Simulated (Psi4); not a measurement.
# MP3/aug-cc-pVDZ run of SiH3Cl (SMILES [SiH3]Cl), part 2 of 2

Psi4 1.11.

## (3) The triplet, same level

File clh3si.xyz:

```xyz
5
ClH3Si
Si    -0.112000     0.018600    -0.030900
Cl     1.838300    -0.513500     0.329900
H     -0.950900    -0.488300     1.079100
H     -0.534700    -0.585700    -1.314900
H     -0.190800     1.495400    -0.104700
```

File job.py:

```python
import psi4

psi4.set_memory('1600 MB')
psi4.set_num_threads(1)
psi4.set_output_file('run.log', False)

with open('clh3si.xyz') as f:
    atoms = ''.join(f.readlines()[2:])
mol = psi4.geometry('0 3\n' + atoms + 'symmetry c1\nno_reorient\nno_com')

psi4.set_options({
    'basis': 'aug-cc-pVDZ',
    'reference': 'uhf',
    'puream': True,
    'e_convergence': 1e-09,
    'd_convergence': 1e-08,
    'scf_type': 'pk',
    'num_frozen_docc': 10,
    'maxiter': 100,
    'mp_type': 'conv',
})

E, wfn = psi4.energy('mp3', molecule=mol, return_wfn=True)
print('E =', round(E, 9))
```

On the command line:

```bash
$ python job.py
```

run.log:

```text
ianni,

    h
    h
    h

    -----------------------------------------------------------------------

    Memory:     1.5 GiB
    Threads:    1
                ecpint, einsums, f̶o̶r̶t̶e̶, gauxc, gcp, g̶d̶m̶a̶, geometric, g̶p̶u̶_̶d̶f̶c̶c̶,
                i̶n̶t̶e̶g̶r̶a̶t̶o̶r̶x̶x̶, i̶p̶i̶, libefp, m̶d̶i̶, m̶p̶2̶d̶, m̶r̶c̶c̶, ooo,
                o̶p̶e̶n̶f̶e̶r̶m̶i̶o̶n̶p̶s̶i̶4̶, pcmsolver, p̶s̶i̶4̶f̶o̶c̶k̶c̶i̶, p̶s̶i̶x̶a̶s̶,
                p̶y̶e̶i̶n̶s̶u̶m̶s̶, r̶e̶s̶p̶, s̶i̶m̶i̶n̶t̶, s̶n̶s̶m̶p̶2̶,
                v̶2̶r̶d̶m̶_̶c̶a̶s̶s̶c̶f̶

   => Loading Basis Set <=

    Name: AUG-CC-PVDZ
    Role: ORBITAL
    Keyword: BASIS

         ---------------------------------------------------------
                                   SCF
                              UHF Reference
                        1 Threads,   1525 MiB Core
         ---------------------------------------------------------

  ==> Geometry <==

    Molecular point group: c1
    Full point group: C1

    Geometry (in Angstrom), charge = 0, multiplicity = 3:

       Center              X                  Y                   Z               Mass
    ------------   -----------------  -----------------  -----------------  -----------------
         SI          -0.112000000000     0.018600000000    -0.030900000000    27.976926534650
         CL           1.838300000000    -0.513500000000     0.329900000000    34.968852682000
         H           -0.950900000000    -0.488300000000     1.079100000000     1.007825032230
         H           -0.534700000000    -0.585700000000    -1.314900000000     1.007825032230
         H           -0.190800000000     1.495400000000    -0.104700000000     1.007825032230

  Running in c1 symmetry.

  Rotational constants: A =      2.82420  B =      0.12432  C =      0.12431 [cm^-1]
  Rotational constants: A =  84667.32642  B =   3726.98652  C =   3726.75242 [MHz]
  Nuclear repulsion =   86.337218216617615

  Charge       = 0
  Multiplicity = 3
  Electrons    = 34
  Nalpha       = 18
  Nbeta        = 16

  ==> Algorithm <==

  SCF Algorithm Type is PK.
  DIIS enabled.
  MOM disabled.
  Fractional occupation disabled.
  Guess Type is SAD.
  Energy threshold   = 1.00e-09
  Density threshold  = 1.00e-08
  Integral threshold = 1.00e-12

  ==> Primary Basis <==

  Basis Set: AUG-CC-PVDZ
    Blend: AUG-CC-PVDZ
    Number of shells: 37
    Number of basis functions: 81
    Number of Cartesian functions: 85
    Spherical Harmonics?: true
    Max angular momentum: 2

  ==> Integral Setup <==

  Using in-core PK algorithm.
   Calculation information:
      Number of atoms:                   5
      Number of AO shells:              37
      Number of primitives:            127
      Number of atomic orbitals:        85
      Number of basis functions:        81

      Integral cutoff                 1.00e-12
      Number of threads:                 1

  Performing in-core PK
  Using 11032362 doubles for integral storage.
  We computed 247409 shell quartets total.
  Whereas there are 247456 unique shell quartets.

  ==> DiskJK: Disk-Based J/K Matrices <==

    J tasked:                  Yes
    K tasked:                  Yes
    wK tasked:                  No
    Memory [MiB]:             1144
    Schwarz Cutoff:          1E-12

  Minimum eigenvalue in the overlap matrix is 4.1179398649E-04.
  Reciprocal condition number of the overlap matrix is 5.4572590525E-05.
    Using symmetric orthogonalization.

  ==> Pre-Iterations <==

  SCF Guess: Superposition of Atomic Densities via on-the-fly atomic UHF (no occupation information).

   -------------------------
    Irrep   Nso     Nmo
   -------------------------
     A         81      81
   -------------------------
    Total      81      81
   -------------------------

  ==> Iterations <==

                        Total Energy        Delta E     RMS |[F,P]|

   @UHF iter SAD:  -749.82538432007300   -7.49825e+02   0.00000e+00
   @UHF iter   1:  -749.90271392998682   -7.73296e-02   1.75560e-03 ADIIS/DIIS
   @UHF iter   2:  -749.92977561214400   -2.70617e-02   6.63120e-04 ADIIS/DIIS
   @UHF iter   3:  -749.93640116864970   -6.62556e-03   3.40292e-04 ADIIS/DIIS
   @UHF iter   4:  -749.93957895392225   -3.17779e-03   2.71487e-04 ADIIS/DIIS
   @UHF iter   5:  -749.94203286502272   -2.45391e-03   2.44516e-04 ADIIS/DIIS
   @UHF iter   6:  -749.94502303532443   -2.99017e-03   2.20836e-04 ADIIS/DIIS
   @UHF iter   7:  -749.94944316776071   -4.42013e-03   1.14118e-04 ADIIS/DIIS
   @UHF iter   8:  -749.94913706978923    3.06098e-04   1.58282e-04 ADIIS/DIIS
   @UHF iter   9:  -749.94987480494706   -7.37735e-04   5.04422e-05 DIIS
   @UHF iter  10:  -749.94995711154729   -8.23066e-05   1.92924e-05 DIIS
   @UHF iter  11:  -749.94997068345810   -1.35719e-05   1.91636e-05 DIIS
   @UHF iter  12:  -749.94998576816306   -1.50847e-05   9.31413e-06 DIIS
   @UHF iter  13:  -749.94999268993149   -6.92177e-06   3.48309e-06 DIIS
   @UHF iter  14:  -749.94999339844674   -7.08515e-07   2.89678e-06 DIIS
   @UHF iter  15:  -749.94999355249797   -1.54051e-07   7.97785e-07 DIIS
   @UHF iter  16:  -749.94999357339259   -2.08946e-08   6.23740e-07 DIIS
   @UHF iter  17:  -749.94999358367113   -1.02785e-08   2.14192e-07 DIIS
   @UHF iter  18:  -749.94999358583050   -2.15937e-09   1.01039e-07 DIIS
   @UHF iter  19:  -749.94999358654343   -7.12930e-10   6.31120e-08 DIIS
   @UHF iter  20:  -749.94999358686846   -3.25031e-10   4.27810e-08 DIIS
   @UHF iter  21:  -749.94999358705206   -1.83604e-10   2.54837e-08 DIIS
   @UHF iter  22:  -749.94999358712391   -7.18501e-11   1.25858e-08 DIIS
   @UHF iter  23:  -749.94999358713483   -1.09139e-11   7.14590e-09 DIIS
  Energy and wave function converged.

  ==> Post-Iterations <==

   @Spin Contamination Metric:   1.252910998E-02
   @S^2 Expected:                2.000000000E+00
   @S^2 Observed:                2.012529110E+00
   @S   Expected:                1.000000000E+00
   @S   Observed:                1.000000000E+00

    Orbital Energies [Eh]
    ---------------------

    Alpha Occupied:

       1A   -104.990077     2A    -68.810486     3A    -10.719236
       4A     -8.201540     5A     -8.180079     6A     -8.176353
       7A     -6.162172     8A     -4.272751     9A     -4.265437
      10A     -4.265221    11A     -1.278575    12A     -0.781470
      13A     -0.689431    14A     -0.624295    15A     -0.621171
      16A     -0.502520    17A     -0.485949    18A     -0.138141

    Alpha Virtual:

      19A      0.034547    20A      0.051777    21A      0.054275
      22A      0.074664    23A      0.087689    24A      0.089392
      25A      0.097380    26A      0.121245    27A      0.128883
      28A      0.148192    29A      0.163356    30A      0.170456
      31A      0.204726    32A      0.211866    33A      0.222778
      34A      0.258664    35A      0.315164    36A      0.315438
      37A      0.355490    38A      0.360864    39A      0.362408
      40A      0.397675    41A      0.432130    42A      0.436137
      43A      0.442205    44A      0.504473    45A      0.509514
      46A      0.519855    47A      0.525666    48A      0.540231
      49A      0.562198    50A      0.569353    51A      0.591345
      52A      0.667300    53A      0.675404    54A      0.694078
      55A      0.778476    56A      0.785317    57A      0.792692
      58A      0.922786    59A      0.960067    60A      0.973872
      61A      0.976005    62A      0.991882    63A      1.035430
      64A      1.195503    65A      1.295211    66A      1.299611
      67A      1.353133    68A      1.362454    69A      1.389309
      70A      1.413263    71A      1.425820    72A      1.633955
      73A      1.776795    74A      1.880971    75A      1.886467
      76A      1.985704    77A      2.093455    78A      2.097324
      79A      2.159912    80A      2.307231    81A      2.316482

    Beta Occupied:

       1A   -104.976263     2A    -68.807566     3A    -10.703592
       4A     -8.170070     5A     -8.168346     6A     -8.151114
       7A     -6.157675     8A     -4.263383     9A     -4.262805
      10A     -4.262486    11A     -1.150652    12A     -0.743366
      13A     -0.591354    14A     -0.585909    15A     -0.495799
      16A     -0.478243

    Beta Virtual:

      17A     -0.138508    18A      0.036547    19A      0.052140
      20A      0.058130    21A      0.058297    22A      0.091786
      23A      0.092362    24A      0.112104    25A      0.139707
      26A      0.141477    27A      0.153811    28A      0.162933
      29A      0.183118    30A      0.190264    31A      0.234247
      32A      0.241364    33A      0.246809    34A      0.280669
      35A      0.337627    36A      0.338878    37A      0.362059
      38A      0.365238    39A      0.378302    40A      0.422021
      41A      0.438805    42A      0.459946    43A      0.466276
      44A      0.530783    45A      0.532485    46A      0.537420
      47A      0.540047    48A      0.557387    49A      0.576937
      50A      0.582249    51A      0.607247    52A      0.692793
      53A      0.693694    54A      0.711902    55A      0.807160
      56A      0.808575    57A      0.820211    58A      0.946528
      59A      0.978524    60A      0.981487    61A      1.002600
      62A      1.016633    63A      1.050124    64A      1.203028
      65A      1.338090    66A      1.339046    67A      1.381706
      68A      1.382493    69A      1.437011    70A      1.441322
      71A      1.444794    72A      1.665615    73A      1.778994
      74A      1.888165    75A      1.890836    76A      1.992343
      77A      2.097475    78A      2.099621    79A      2.163565
      80A      2.313609    81A      2.318758

    Final Occupation by Irrep:
              A
    DOCC [    16 ]
    SOCC [     2 ]
    NA   [    18 ]
    NB   [    16 ]

  @UHF Final Energy:  -749.94999358713483

   => Energetics <=

    Nuclear Repulsion Energy =             86.3372182166176145
    One-Electron Energy =               -1207.4409006787900580
    Two-Electron Energy =                 371.1536888750375169
    Total Energy =                       -749.9499935871349408

  UHF NO Occupations:
  HONO-2 :   16  A 1.9963866
  HONO-1 :   17  A 1.0000000
  HONO-0 :   18  A 1.0000000
  LUNO+0 :   19  A 0.0036134
  LUNO+1 :   20  A 0.0014838
  LUNO+2 :   21  A 0.0006801
  LUNO+3 :   22  A 0.0002722

Computation Completed

Properties will be evaluated at   0.000000,   0.000000,   0.000000 [a0]

Properties computed using the SCF density matrix

 Multipole Moments:

 ------------------------------------------------------------------------------------
     Multipole            Electronic (a.u.)      Nuclear  (a.u.)        Total (a.u.)
 ------------------------------------------------------------------------------------

 L = 1.  Multiply by 2.5417464519 to convert [e a0] to [Debye]
 Dipole X            :        -52.0528787           52.9249927            0.8721140
 Dipole Y            :         14.9488312          -15.2079489           -0.2591177
 Dipole Z            :         -8.9376400            9.1372038            0.1995638
 Magnitude           :                                                    0.9314239

 ------------------------------------------------------------------------------------

	total time  =          9 seconds =       0.15 minutes
 MINTS: Wrapper to libmints.

   Calculation information:
      Number of threads:                 1
      Number of atoms:                   5
      Number of AO shells:              37
      Number of SO shells:              37
      Number of primitives:            127
      Number of atomic orbitals:        85
      Number of basis functions:        81

      Number of irreps:                  1
      Integral cutoff                 1.00e-12
      Number of functions per irrep: [  81 ]

 OEINTS: Overlap, kinetic, potential, dipole, and quadrupole integrals
         stored in file 35.

      Computing two-electron integrals...done
      Computed 5386426 non-zero two-electron integrals.
        Stored in file 33.

  Module OCC Options:
  ----------------------------------------------------------------------------
  ACTIVE                        => (empty)
  BASIS_RELATIVISTIC            => (empty)
  BENCH                         => (empty)
  CACHELEVEL                    => (empty)
  CCL_ENERGY                    => (empty)
  CC_MAXITER                    => (empty)
  CC_TYPE                       => (empty)
  CEPA_OS_SCALE                 => (empty)
  CEPA_SOS_SCALE                => (empty)
  CEPA_SS_SCALE                 => (empty)
  CEPA_TYPE                     => (empty)
  CI_TYPE                       => (empty)
  CUBEPROP_BASIS_FUNCTIONS      => (empty)
  CUBEPROP_FILEPATH             => (empty)
  CUBEPROP_ISOCONTOUR_THRESHOLD => (empty)
  CUBEPROP_ORBITALS             => (empty)
  CUBEPROP_TASKS                => (empty)
  CUBIC_BASIS_TOLERANCE         => (empty)
  CUBIC_BLOCK_MAX_POINTS        => (empty)
  CUBIC_GRID_OVERAGE            => (empty)
  CUBIC_GRID_SPACING            => (empty)
  CUTOFF                        => (empty)
  DDX                           => (empty)
  DEBUG                         => (empty)
  DERTYPE                       => (empty)
  DF_BASIS_CC                   => (empty)
  DIE_IF_NOT_CONVERGED          => (empty)
  DIIS_MAX_VECS                 => (empty)
  DIIS_MIN_VECS                 => (empty)
  DKH_ORDER                     => (empty)
  DOCC                          => (empty)
  DO_DIIS                       => (empty)
  DO_LEVEL_SHIFT                => (empty)
  DO_SCS                        => (empty)
  DO_SOS                        => (empty)
  E3_SCALE                      => (empty)
  EA_POLES                      => (empty)
  EKT_EA                        => (empty)
  EKT_IP                        => (empty)
  EP_EA_POLES                   => (empty)
  EP_IP_POLES                   => (empty)
  EP_MAXITER                    => (empty)
  EXTERNAL_POTENTIAL_SYMMETRY   => (empty)
  E_CONVERGENCE                 => 1e-09           !
  FREEZE_CORE                   => (empty)
  FREEZE_CORE_POLICY            => (empty)
  FROZEN_DOCC                   => (empty)
  FROZEN_UOCC                   => (empty)
  INTEGRAL_PACKAGE              => (empty)
  IP_POLES                      => (empty)
  LEVEL_SHIFT                   => (empty)
  LITERAL_CFOUR                 => (empty)
  LS_THC_BASIS_TOLERANCE        => (empty)
  LS_THC_DF                     => (empty)
  LS_THC_PRUNING_SCHEME         => (empty)
  LS_THC_RADIAL_POINTS          => (empty)
  LS_THC_SPHERICAL_POINTS       => (empty)
  LS_THC_S_EPSILON              => (empty)
  LS_THC_WEIGHTS_TOLERANCE      => (empty)
  MAT_NUM_COLUMN_PRINT          => (empty)
  MAX_MOGRAD_CONVERGENCE        => (empty)
  MAX_RADIAL_MOMENT             => (empty)
  MBIS_D_CONVERGENCE            => (empty)
  MBIS_MAXITER                  => (empty)
  MBIS_PRUNING_SCHEME           => (empty)
  MBIS_RADIAL_POINTS            => (empty)
  MBIS_SPHERICAL_POINTS         => (empty)
  MOGRAD_DAMPING                => (empty)
  MOLDEN_WITH_VIRTUAL           => (empty)
  MO_MAXITER                    => (empty)
  MO_READ                       => (empty)
  MO_STEP_MAX                   => (empty)
  MO_WRITE                      => (empty)
  MP2_OS_SCALE                  => (empty)
  MP2_SOS_SCALE                 => (empty)
  MP2_SOS_SCALE2                => (empty)
  MP2_SS_SCALE                  => (empty)
  MP2_TYPE                      => (empty)
  MP_TYPE                       => CONV            !
  NAT_ORBS                      => (empty)
  NUM_FROZEN_DOCC               => 10              !
  NUM_FROZEN_UOCC               => (empty)
  NUM_GPUS                      => (empty)
  OCC_ORBS_PRINT                => (empty)
  OEPROP                        => (empty)
  OPT_METHOD                    => (empty)
  ORBITAL_OPTIMIZER_PACKAGE     => (empty)
  ORB_OPT                       => FALSE           !
  ORB_RESP_SOLVER               => (empty)
  ORTH_TYPE                     => (empty)
  OS_SCALE                      => (empty)
  PARENT_SYMMETRY               => (empty)
  PCG_BETA_TYPE                 => (empty)
  PCG_CONVERGENCE               => (empty)
  PCG_MAXITER                   => (empty)
  PCM                           => (empty)
  PE                            => (empty)
  PRINT                         => (empty)
  PRINT_NOONS                   => (empty)
  PROPERTIES                    => (empty)
  PROPERTIES_ORIGIN             => (empty)
  PUREAM                        => TRUE            !
  QC_MODULE                     => (empty)
  RAS1                          => (empty)
  RAS2                          => (empty)
  RAS3                          => (empty)
  RAS4                          => (empty)
  RELATIVISTIC                  => (empty)
  RELAXED                       => (empty)
  REMP_A                        => (empty)
  RESTRICTED_DOCC               => (empty)
  RESTRICTED_UOCC               => (empty)
  RMS_MOGRAD_CONVERGENCE        => (empty)
  R_CONVERGENCE                 => (empty)
  SCF_TYPE                      => PK              !
  SCREENING                     => (empty)
  SCS_TYPE                      => (empty)
  SOCC                          => (empty)
  SOS_TYPE                      => (empty)
  SPIN_SCALE_TYPE               => NONE            !
  SS_SCALE                      => (empty)
  SYMMETRIZE                    => (empty)
  TPDM_ABCD_TYPE                => (empty)
  WFN                           => (empty)
  WFN_TYPE                      => OMP3            !
  WRITER_FILE_LABEL             => (empty)
  ZORA_BASIS_TOLERANCE          => (empty)
  ZORA_NR_DEBUG                 => (empty)
  ZORA_PRUNING_SCHEME           => (empty)
  ZORA_RADIAL_POINTS            => (empty)
  ZORA_SPHERICAL_POINTS         => (empty)

 ==============================================================================
 ==============================================================================
 ==============================================================================

                             MP3

 ==============================================================================
 ==============================================================================
 ==============================================================================

	MO spaces per irreps...

	IRREP   FC   AOCC  BOCC  AVIR    BVIR  FV
	==========================================
	   A    10     8     6    63     65     0
	==========================================

	Computing MP2 energy using SCF MOs (Canonical MP2)...
	==============================================================================
	Nuclear Repulsion Energy (a.u.)    :    86.33721821661761
	SCF Energy (a.u.)                  :  -749.94999358713483
	REF Energy (a.u.)                  :  -749.94999358713483
	Alpha-Alpha Contribution (a.u.)    :    -0.03952530422628
	Alpha-Beta Contribution (a.u.)     :    -0.19231043706031
	Beta-Beta Contribution (a.u.)      :    -0.01718074904066
	Scaled_SS Correlation Energy (a.u.):    -0.01890201775565
	Scaled_OS Correlation Energy (a.u.):    -0.23077252447238
	SCS-MP2 Total Energy (a.u.)        :  -750.19966812936286
	SOS-MP2 Total Energy (a.u.)        :  -750.19999715531321
	SCSN-MP2 Total Energy (a.u.)       :  -750.04979624088469
	SCS-MP2-VDW Total Energy (a.u.)    :  -750.22450397320551
	SOS-PI-MP2 Total Energy (a.u.)     :  -750.21922819901931
	MP2 Correlation Energy (a.u.)      :    -0.24901649032725
	MP2 Total Energy (a.u.)            :  -750.19901007746205
	==============================================================================

	Computing MP3 energy using SCF MOs (Canonical MP3)...
	==============================================================================
	Nuclear Repulsion Energy (a.u.)    :    86.33721821661761
	SCF Energy (a.u.)                  :  -749.94999358713483
	REF Energy (a.u.)                  :  -749.94999358713483
	Alpha-Alpha Contribution (a.u.)    :    -0.04152843193398
	Alpha-Beta Contribution (a.u.)     :    -0.22529603892758
	Beta-Beta Contribution (a.u.)      :    -0.01776354126207
	MP2.5 Correlation Energy (a.u.)    :    -0.26680225122544
	MP2.5 Total Energy (a.u.)          :  -750.21679583836021
	SCS-MP3 Total Energy (a.u.)        :  -750.20856100981200
	3rd Order Energy (a.u.)            :    -0.03557152179644
	MP3 Correlation Energy (a.u.)      :    -0.28458801212363
	MP3 Total Energy (a.u.)            :  -750.23458159925849
	==============================================================================

	total time  =          9 seconds =       0.15 minutes
```

The script printed:

```text
E = -750.234581599
```

Wall time 28 s (1 thread of Intel Xeon Platinum 8259CL at 2.50GHz (Skylake/Cascade Lake), shared host); peak memory 0.53 GiB.

## (4) What came out

The summary covers parts 1 to 2.

At MP3/aug-cc-pVDZ, 10 core orbitals frozen:

| quantity | value |
| --- | --- |
| singlet: total energy | -750.51372 Eh |
| singlet: HOMO energy (Hartree–Fock orbitals) | -12.28 eV |
| singlet: LUMO energy (Hartree–Fock orbitals) | 1.04 eV |
| singlet: HOMO–LUMO gap (Hartree–Fock orbitals) | 13.33 eV |
| singlet: correlation energy (10 core orbitals frozen) | -288.2 mEh |
| triplet: total energy | -750.23458 Eh |
| triplet: HOMO energy (Hartree–Fock orbitals) (highest over α and β) | -3.76 eV |
| triplet: correlation energy (10 core orbitals frozen) | -284.6 mEh |
| triplet: ⟨S²⟩ of the reference determinant | 2.013 |
| vertical energy of the triplet above the singlet | 7.596 eV |

In words: At this shape the triplet lies 7.60 eV (733 kJ/mol) above the singlet.
